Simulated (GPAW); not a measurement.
# C2H2OS (SMILES O=C1CS1): LDA (PW92)/plane waves (scalar-relativistic datasets, plane-wave cutoff 600 eV)

Aim: a geometry optimisation of C2H2OS. Input form: an ASE script.

The calculation is run with GPAW 26.7.0.

5 further runs of the same task are left out: 5 set aside as unsound or not needed.

## 1. The system as given

C2H2OS: 6 atoms, total charge 0, spin state singlet. SMILES: `O=C1CS1`. All atoms were displaced at random from a relaxed shape. The run starts from this shape.

Bond lengths: O1–C2 1.253 Å, C2–C3 1.435 Å, C2–S4 1.820 Å, C3–S4 1.931 Å, C3–H5 1.084 Å, C3–H6 1.147 Å. Angles: O1–C2–C3 156.9°, O1–C2–S4 131.2°, C3–C2–S4 71.7°, C2–C3–S4 63.5°, C2–S4–C3 44.9°, C2–C3–H5 121.6°, C2–C3–H6 111.8°, S4–C3–H5 116.3°, S4–C3–H6 113.1°, H5–C3–H6 118.5°.

## 2. A structure relaxation at LDA (PW92)/plane waves (scalar-relativistic datasets, plane-wave cutoff 600 eV)

gs.xyz reads:

```xyz
6

O     -0.093160    -1.950266     0.562401
C     -0.142861    -0.771050     0.142594
C      0.292263     0.583543    -0.043259
S     -1.270259     0.035390    -1.036298
H      1.172907     0.822303    -0.628105
H      0.042490     1.240181     0.863100
```

gs.py reads:

```python
from ase.io import read, write
from ase.optimize import FIRE
from gpaw import GPAW, PW

# Set up the molecule
atoms = read('gs.xyz')
atoms.center(vacuum=5.0)

# GPAW settings
calculator = GPAW(mode=PW(600), xc='LDA', maxiter=100, symmetry='off', txt='gs.txt')
atoms.calc = calculator

opt = FIRE(atoms, trajectory='gs.traj')
converged = opt.run(fmax=0.05, steps=100)
print('Converged:', converged)
print(f'Final energy            {atoms.get_potential_energy():.5f} eV')
print(f'r(H5-C2)                {atoms.get_distance(5, 2):.4f} Ang')
print(f'r(S3-C2)                {atoms.get_distance(3, 2):.4f} Ang')
write('relaxed.xyz', atoms)
```

The run is started by

```bash
$ python3 -u gs.py | tee gs.out
```

Output:

```text
Step     Time          Energy          fmax
FIRE:    0 hh:mm:ss      -37.001988        4.859083
FIRE:    1 hh:mm:ss      -37.236193        3.350765
FIRE:    2 hh:mm:ss      -37.275431        2.118722
FIRE:    3 hh:mm:ss      -37.308041        1.203389
FIRE:    4 hh:mm:ss      -37.321557        1.897592
FIRE:    5 hh:mm:ss      -37.341144        2.093436
FIRE:    6 hh:mm:ss      -37.371187        1.336565
FIRE:    7 hh:mm:ss      -37.386109        0.472212
FIRE:    8 hh:mm:ss      -37.386556        0.463043
FIRE:    9 hh:mm:ss      -37.387376        0.448523
FIRE:   10 hh:mm:ss      -37.388436        0.424398
FIRE:   11 hh:mm:ss      -37.389592        0.392939
FIRE:   12 hh:mm:ss      -37.390725        0.354738
FIRE:   13 hh:mm:ss      -37.391770        0.311158
FIRE:   14 hh:mm:ss      -37.392714        0.262987
FIRE:   15 hh:mm:ss      -37.393659        0.236975
FIRE:   16 hh:mm:ss      -37.394603        0.237714
FIRE:   17 hh:mm:ss      -37.395540        0.276064
FIRE:   18 hh:mm:ss      -37.396482        0.272818
FIRE:   19 hh:mm:ss      -37.397457        0.218919
FIRE:   20 hh:mm:ss      -37.398388        0.150481
FIRE:   21 hh:mm:ss      -37.399013        0.131385
FIRE:   22 hh:mm:ss      -37.399287        0.187162
FIRE:   23 hh:mm:ss      -37.399352        0.186384
FIRE:   24 hh:mm:ss      -37.399468        0.161747
FIRE:   25 hh:mm:ss      -37.399612        0.137660
FIRE:   26 hh:mm:ss      -37.399761        0.109145
FIRE:   27 hh:mm:ss      -37.399901        0.098377
FIRE:   28 hh:mm:ss      -37.400028        0.113588
FIRE:   29 hh:mm:ss      -37.400145        0.113751
FIRE:   30 hh:mm:ss      -37.400270        0.095045
FIRE:   31 hh:mm:ss      -37.400397        0.085215
FIRE:   32 hh:mm:ss      -37.400523        0.085571
FIRE:   33 hh:mm:ss      -37.400652        0.076939
FIRE:   34 hh:mm:ss      -37.400794        0.070072
FIRE:   35 hh:mm:ss      -37.400934        0.060723
FIRE:   36 hh:mm:ss      -37.401037        0.064154
FIRE:   37 hh:mm:ss      -37.401142        0.064493
FIRE:   38 hh:mm:ss      -37.401289        0.046842
Converged: True
Final energy            -37.40129 eV
r(H5-C2)                1.0961 Ang
r(S3-C2)                1.8603 Ang
```

gs.txt:

```text
__  _  _
 | _ |_)|_||  |
 |__||  | ||/\| - 26.7.0

units:  Angstrom and eV
cores:  1
OpenMP: False

Versions:
  Python: 3.12.14
  ASE:    3.29.0
  Numpy:  2.5.5
  Scipy:  1.18.1
  Libxc:  7.0.0

        _gpaw.cpython-312-x86_64-linux-gnu.so

Input parameters:
  mode=PW(ecut=600.0),
  maxiter=100,
  symmetry=Symmetry(point_group=False, time_reversal=False),
  xc=XC(name='LDA')

Diagonalizing LCAO Hamiltonian
Converting LCAO to pw mode
         .------------------------------.
        /|                              |
       / |                              |
      /  |                              |
     /   |                              |
    /    |                              |
   /     |                              |
  /      |                              |
 *       |                              |
 |       |            H                 |
 |       |                              |
 |       |          C C H               |
 |       |        SO                    |
 |       |                              |
 |       |                              |
 |       .------------------------------.
 |      /                              /
 |     /                              /
 |    /                              /
 |   /                              /
 |  /                              /
 | /                              /
 |/                              /
 *------------------------------*

Atoms  # Å, Bohr magnetons
|   | symbol |        x |        y |        z |    initial magnetic moments |
|---|--------|----------|----------|----------|-----------------------------|
| 0 |      O | 6.177099 | 5.000000 | 6.598699 | ( 0.0000,  0.0000,  0.0000) |
| 1 |      C | 6.127398 | 6.179216 | 6.178892 | ( 0.0000,  0.0000,  0.0000) |
| 2 |      C | 6.562522 | 7.533809 | 5.993039 | ( 0.0000,  0.0000,  0.0000) |
| 3 |      S | 5.000000 | 6.985656 | 5.000000 | ( 0.0000,  0.0000,  0.0000) |
| 4 |      H | 7.443166 | 7.772569 | 5.408193 | ( 0.0000,  0.0000,  0.0000) |
| 5 |      H | 6.312749 | 8.190447 | 6.899398 | ( 0.0000,  0.0000,  0.0000) |

Unit cell  # Å
| periodic |         x |         y |         z |   lengths |    angles |
|----------|-----------|-----------|-----------|-----------|-----------|
|       no | 12.443166 |  0.000000 |  0.000000 | 12.443166 | 90.000000 |
|       no |  0.000000 | 13.190447 |  0.000000 | 13.190447 | 90.000000 |
|       no |  0.000000 |  0.000000 | 11.899398 | 11.899398 | 90.000000 |

Number of symmetries: 1
Symmetry operations  # r_c * U_cc + t_c -> r_c
|   | kind |            matrix            |
|---|------|------------------------------|
| 0 |  E   |  1, 0, 0,  0, 1, 0,  0, 0, 1 |

BZ-sampling:
  Number of BZ points: 1
  Number of IBZ points: 1

  Monkhorst-Pack size: [1, 1, 1]
  Monkhorst-Pack shift: [0, 0, 0]

K-points  # in reciprocal-cell coordinates
|   |                                coordinates |     weight |
|---|--------------------------------------------|------------|
| 0 | (  0.00000000,   0.00000000,   0.00000000) | 1.00000000 |

Plane wave coefficients: 32606
Cutoff: 600.0 eV

Spin-components: 1 (collinear spins)
Bands:           18
Projectors:      26
Spin-degeneracy: 2
Datatype:        float64

  Storage: CPU
  Wave functions: 9_390_528 bytes (9_390_528 per core)
  Projectors: 17_215_968 bytes (17_215_968 per core)

Parallelization:
  kpt:    1
  domain: 1
  band:   1

Density:
  Valence electrons: 22.0
  Components: 1
  Grid points: [72 75 70]
  Charge: 0.0  # |e|

Potential:
  Grid points: [72 75 70]

species:
  O:
    name:    Oxygen
    Z:       8.0
    valence: 6
    core:    2
    charge:  0.0  # [|e|]
    file:    O.LDA.gz
    compensation charges:
      type: gauss
      rc: 0.21  # [Å]
      lmax: 2
    cutoffs:
      filter: 1.17  # [Å]
      core: 0.83  # [Å]
    projectors
    | kind |    occ | energy [eV] | rcut [Å] |
    |------|--------|-------------|----------|
    |   2s |  2.000 |     -23.752 |    0.688 |
    |   2p |  4.000 |      -9.195 |    0.598 |
    |    s |        |       3.459 |    0.688 |
    |    p |        |      18.016 |    0.598 |
    |    d |        |       0.000 |    0.619 |

    Using partial waves for O as LCAO basis

  C:
    name:    Carbon
    Z:       6.0
    valence: 4
    core:    2
    charge:  0.0  # [|e|]
    file:    C.LDA.gz
    compensation charges:
      type: gauss
      rc: 0.20  # [Å]
      lmax: 2
    cutoffs:
      filter: 1.14  # [Å]
      core: 1.14  # [Å]
    projectors
    | kind |    occ | energy [eV] | rcut [Å] |
    |------|--------|-------------|----------|
    |   2s |  2.000 |     -13.639 |    0.635 |
    |   2p |  2.000 |      -5.414 |    0.635 |
    |    s |        |      13.573 |    0.635 |
    |    p |        |      21.797 |    0.635 |
    |    d |        |       0.000 |    0.635 |

    Using partial waves for C as LCAO basis

  S:
    name:    Sulfur
    Z:       16.0
    valence: 6
    core:    10
    charge:  0.0  # [|e|]
    file:    S.LDA.gz
    compensation charges:
      type: gauss
      rc: 0.24  # [Å]
      lmax: 2
    cutoffs:
      filter: 1.77  # [Å]
      core: 1.66  # [Å]
    projectors
    | kind |    occ | energy [eV] | rcut [Å] |
    |------|--------|-------------|----------|
    |   3s |  2.000 |     -17.278 |    0.974 |
    |   3p |  4.000 |      -7.106 |    0.979 |
    |    s |        |       9.933 |    0.974 |
    |    p |        |      20.105 |    0.979 |
    |    d |        |       0.000 |    0.900 |

    Using partial waves for S as LCAO basis

  H:
    name:    Hydrogen
    Z:       1.0
    valence: 1
    core:    0
    charge:  0.0  # [|e|]
    file:    H.LDA.gz
    compensation charges:
      type: gauss
      rc: 0.15  # [Å]
      lmax: 2
    cutoffs:
      filter: 0.85  # [Å]
      core: 0.53  # [Å]
    projectors
    | kind |    occ | energy [eV] | rcut [Å] |
    |------|--------|-------------|----------|
    |   1s |  1.000 |      -6.353 |    0.476 |
    |    s |        |      20.858 |    0.476 |
    |    p |        |       0.000 |    0.476 |

    Using partial waves for H as LCAO basis

Reference energy: -14914.355004  # eV

eigensolver:
  PPCG
  Converge bands: occupied
  niter=2

density mixing:
  MSR1-Mixer
  Pratt-step length: 0.05
  Maximum mixing coefficient: 0.75
  Old densities: 10
  SVD Regularization: 0.005
  Good broyden scale: 1.0
  Trust region scale: 1.0
  Backstep threshold: 4.0
  History deletion threshold: 6.0
  Fourier metric: weight=20.0, sigma=0.015

occupation numbers:
  # Zero width

poisson solver:
  ecut: 4800.0  # eV

xc functional:
  name: None

Initialization done in: 2.481 s

convergence criteria:
- Maximum [total energy] change in last 3 cyles: 0.0005 eV / valence electron
- Maximum integral of absolute [dens]ity change: 0.0001 electrons / valence electron
- Maximum integral of absolute [eigenst]ate change: 4e-08 eV^2 / valence electron
maximum number of iterations: 100

SCF iterations
|iter     |     time |      energy | eigst |  dens |
|---------|----------|-------------|-------|-------|
|iter:   1| 00:00:03 |  -39.755658 | +0.50 |       |
|iter:   2| 00:00:04 |  -39.076601 | -1.30 | -0.76 |
|iter:   3| 00:00:05 |  -37.151813 | -1.09 | -0.81 |
|iter:   4| 00:00:06 |  -37.018672 | -1.88 | -1.27 |
|iter:   5| 00:00:07 |  -37.005904 | -2.43 | -1.65 |
|iter:   6| 00:00:08 |  -37.002032 | -3.11 | -2.04 |
|iter:   7| 00:00:10 |  -37.001973c| -4.26 | -2.57 |
|iter:   8| 00:00:11 |  -37.001984c| -5.21 | -2.88 |
|iter:   9| 00:00:12 |  -37.001987c| -6.16 | -3.33 |
|iter:  10| 00:00:13 |  -37.001988c| -7.29 | -3.93 |
|iter:  11| 00:00:14 |  -37.001988c| -7.76c| -4.66c|

Converged in 11 steps
SCF loop duration: 11.362 s (1.033 s/step)
Energy contributions relative to reference atoms: (reference = -14914.355004)

Energy contributions:
  Kinetic:          27.952664
  Coulomb:         -32.664749
  Zero:              0.277968
  External:          0.000000
  Xc:              -32.567871
  Entropy:           0.000000
  Spinorbit:         0.000000
  ----------------------------
  Free energy:     -37.00
[... cut ...]
no | 12.443166 |  0.000000 |  0.000000 | 12.443166 | 90.000000 |
|       no |  0.000000 | 13.190447 |  0.000000 | 13.190447 | 90.000000 |
|       no |  0.000000 |  0.000000 | 11.899398 | 11.899398 | 90.000000 |

Initialization done in: 0.713 s

convergence criteria:
- Maximum [total energy] change in last 3 cyles: 0.0005 eV / valence electron
- Maximum integral of absolute [dens]ity change: 0.0001 electrons / valence electron
- Maximum integral of absolute [eigenst]ate change: 4e-08 eV^2 / valence electron
maximum number of iterations: 100

SCF iterations
|iter     |     time |      energy | eigst |  dens |
|---------|----------|-------------|-------|-------|
|iter:   1| 00:04:52 |  -37.401194c| -4.41 |       |
|iter:   2| 00:04:53 |  -37.401177c| -6.12 | -3.27 |
|iter:   3| 00:04:54 |  -37.401145c| -5.61 | -3.35 |
|iter:   4| 00:04:55 |  -37.401143c| -6.84 | -3.80 |
|iter:   5| 00:04:56 |  -37.401142c| -7.29 | -4.06c|
|iter:   6| 00:04:57 |  -37.401142c| -7.74c| -4.55c|

Converged in 6 steps
SCF loop duration: 5.951 s (0.992 s/step)
Energy contributions relative to reference atoms: (reference = -14914.355004)

Energy contributions:
  Kinetic:          39.509609
  Coulomb:         -41.665385
  Zero:              0.253489
  External:          0.000000
  Xc:              -35.498855
  Entropy:           0.000000
  Spinorbit:         0.000000
  ----------------------------
  Free energy:     -37.401142
  Extrapolated:    -37.401142

dipole moment: (0.140771, 0.531326, -0.069724)  # |e|*Ang

Fermi level: -4.232
Eigenvalues  # (at kpt = [0.000, 0.000, 0.000])
| band index |      eig [eV] | occ [0-2] |
|------------|---------------|-----------|
|          0 |       -26.800 |     2.000 |
|        ... |               |           |
|          3 |       -13.564 |     2.000 |
|          4 |       -12.242 |     2.000 |
|          5 |       -11.595 |     2.000 |
|          6 |       -10.637 |     2.000 |
|          7 |        -9.744 |     2.000 |
|          8 |        -8.860 |     2.000 |
[... 7 lines of this table left out ...]
|         16 |         0.614 |     0.000 |
|         17 |         0.656 |     0.000 |

Gap: 4.097 eV
Transition (v -> c):
  (s=0, k=0, n=10, [0.00, 0.00, 0.00]) -> (s=0, k=0, n=11, [0.00, 0.00, 0.00])
No difference between direct/indirect transitions
vacuum-level: 0.263  # V

Forces  # eV/Ang
|        x |        y |        z |
|----------|----------|----------|
|  0.03610 | -0.04600 |  0.02721 |  # O    0
| -0.00895 |  0.03791 | -0.01952 |  # C    1
|  0.04120 | -0.01279 | -0.02070 |  # C    2
| -0.04327 |  0.02816 | -0.02863 |  # S    3
| -0.01855 | -0.03403 |  0.02922 |  # H    4
| -0.01219 |  0.04301 |  0.01438 |  # H    5

Force computation time: 0.880  # s
         .------------------------------.
        /|                              |
       / |                              |
      /  |                              |
     /   |                              |
    /    |                              |
   /     |                              |
  /      |                              |
 *       |                              |
 |       |            H                 |
 |       |                              |
 |       |            C H               |
 |       |        S O                   |
 |       |                              |
 |       |                              |
 |       .------------------------------.
 |      /                              /
 |     /                              /
 |    /                              /
 |   /                              /
 |  /                              /
 | /                              /
 |/                              /
 *------------------------------*

Atoms  # Å, Bohr magnetons
|   | symbol |        x |        y |        z |    initial magnetic moments |
|---|--------|----------|----------|----------|-----------------------------|
| 0 |      O | 6.237948 | 5.071532 | 6.614386 | ( 0.0000,  0.0000,  0.0000) |
| 1 |      C | 6.074655 | 6.140834 | 6.122121 | ( 0.0000,  0.0000,  0.0000) |
| 2 |      C | 6.521874 | 7.514503 | 6.018457 | ( 0.0000,  0.0000,  0.0000) |
| 3 |      S | 5.031388 | 7.019828 | 5.021163 | ( 0.0000,  0.0000,  0.0000) |
| 4 |      H | 7.426736 | 7.737683 | 5.438542 | ( 0.0000,  0.0000,  0.0000) |
| 5 |      H | 6.330205 | 8.184934 | 6.864149 | ( 0.0000,  0.0000,  0.0000) |

Unit cell  # Å
| periodic |         x |         y |         z |   lengths |    angles |
|----------|-----------|-----------|-----------|-----------|-----------|
|       no | 12.443166 |  0.000000 |  0.000000 | 12.443166 | 90.000000 |
|       no |  0.000000 | 13.190447 |  0.000000 | 13.190447 | 90.000000 |
|       no |  0.000000 |  0.000000 | 11.899398 | 11.899398 | 90.000000 |

Initialization done in: 0.726 s

convergence criteria:
- Maximum [total energy] change in last 3 cyles: 0.0005 eV / valence electron
- Maximum integral of absolute [dens]ity change: 0.0001 electrons / valence electron
- Maximum integral of absolute [eigenst]ate change: 4e-08 eV^2 / valence electron
maximum number of iterations: 100

SCF iterations
|iter     |     time |      energy | eigst |  dens |
|---------|----------|-------------|-------|-------|
|iter:   1| 00:05:00 |  -37.401314c| -4.43 |       |
|iter:   2| 00:05:01 |  -37.401309c| -6.11 | -3.37 |
|iter:   3| 00:05:02 |  -37.401292c| -6.06 | -3.43 |
|iter:   4| 00:05:03 |  -37.401290c| -6.69 | -3.80 |
|iter:   5| 00:05:04 |  -37.401289c| -7.17 | -4.04c|
|iter:   6| 00:05:05 |  -37.401289c| -7.69c| -4.51c|

Converged in 6 steps
SCF loop duration: 6.020 s (1.003 s/step)
Energy contributions relative to reference atoms: (reference = -14914.355004)

Energy contributions:
  Kinetic:          39.426838
  Coulomb:         -41.602557
  Zero:              0.253744
  External:          0.000000
  Xc:              -35.479314
  Entropy:           0.000000
  Spinorbit:         0.000000
  ----------------------------
  Free energy:     -37.401289
  Extrapolated:    -37.401289

dipole moment: (0.141081, 0.531774, -0.069008)  # |e|*Ang

Fermi level: -4.233
Eigenvalues  # (at kpt = [0.000, 0.000, 0.000])
| band index |      eig [eV] | occ [0-2] |
|------------|---------------|-----------|
|          0 |       -26.795 |     2.000 |
|        ... |               |           |
|          3 |       -13.562 |     2.000 |
|          4 |       -12.243 |     2.000 |
|          5 |       -11.594 |     2.000 |
|          6 |       -10.635 |     2.000 |
|          7 |        -9.741 |     2.000 |
|          8 |        -8.859 |     2.000 |
[... 7 lines of this table left out ...]
|         16 |         0.613 |     0.000 |
|         17 |         0.655 |     0.000 |

Gap: 4.095 eV
Transition (v -> c):
  (s=0, k=0, n=10, [0.00, 0.00, 0.00]) -> (s=0, k=0, n=11, [0.00, 0.00, 0.00])
No difference between direct/indirect transitions
vacuum-level: 0.263  # V

Forces  # eV/Ang
|        x |        y |        z |
|----------|----------|----------|
|  0.02803 | -0.01448 |  0.01490 |  # O    0
| -0.00968 | -0.00352 | -0.01073 |  # C    1
|  0.03846 | -0.00349 | -0.01216 |  # C    2
| -0.03052 |  0.03001 | -0.01903 |  # S    3
| -0.02345 | -0.02632 |  0.02989 |  # H    4
| -0.00854 |  0.03555 | -0.00115 |  # H    5

Force computation time: 0.864  # s

timing:  # [seconds]
  Total:  305.947  # ━━━━━━━━━━━━━━━━━━━━━━━━━━━━━━━━━━━━━━━━━━━━━━━━━━━━━━━━
  Init:     2.481  # ╸
  SCF:    240.355  # ━━━━━━━━━━━━━━━━━━━━━━━━━━━━━━━━━━━━━━━━━━━━
  Forces:  33.567  # ━━━━━━
  Move:    26.847  # ━━━━━
```

Run time: 5.1 min. Hardware: 1 thread of Intel Xeon 6975P-C (Granite Rapids), shared host; peak memory 0.73 GiB.

Step by step:

```tsv
step	energy from the first frame kept (eV)	largest force (eV/Å)
0	0.0000	4.8591
2	-0.2734	2.1187
4	-0.3196	1.8976
6	-0.3692	1.3366
8	-0.3846	0.4630
10	-0.3864	0.4244
12	-0.3887	0.3547
14	-0.3907	0.2630
16	-0.3926	0.2377
18	-0.3945	0.2728
20	-0.3964	0.1505
22	-0.3973	0.1872
24	-0.3975	0.1617
26	-0.3978	0.1091
28	-0.3980	0.1136
30	-0.3983	0.0950
32	-0.3985	0.0856
34	-0.3988	0.0701
36	-0.3990	0.0642
38	-0.3993	0.0468
```

After the run. Bond lengths: O1–C2 1.188 Å, C2–C3 1.448 Å, C2–S4 1.753 Å, C3–S4 1.860 Å, C3–H5 1.098 Å, C3–H6 1.096 Å. Angles: O1–C2–C3 147.2°, O1–C2–S4 142.5°, C3–C2–S4 70.3°, C2–C3–S4 62.5°, C2–S4–C3 47.1°, C2–C3–H5 119.0°, C2–C3–H6 118.1°, S4–C3–H5 115.6°, S4–C3–H6 115.9°, H5–C3–H6 115.3°.

## 3. Results

At LDA (PW92)/plane waves (scalar-relativistic datasets, plane-wave cutoff 600 eV):

| quantity | value |
| --- | --- |
| energy as printed (from the program's reference atoms) | -37.4013 eV |
| dipole moment | 2.66 D |
| HOMO energy (from the vacuum level) | -6.54 eV |
| LUMO energy (from the vacuum level) | -2.45 eV |
| HOMO–LUMO gap | 4.10 eV |

In words: At the final geometry: Bond lengths: O1–C2 1.188 Å, C2–C3 1.448 Å, C2–S4 1.753 Å, C3–S4 1.860 Å, C3–H5 1.098 Å, C3–H6 1.096 Å. Angles: O1–C2–C3 147.2°, O1–C2–S4 142.5°, C3–C2–S4 70.3°, C2–C3–S4 62.5°, C2–S4–C3 47.1°, C2–C3–H5 119.0°, C2–C3–H6 118.1°, S4–C3–H5 115.6°, S4–C3–H6 115.9°, H5–C3–H6 115.3°. The optimisation took 38 steps and changed the energy by -0.399 eV.
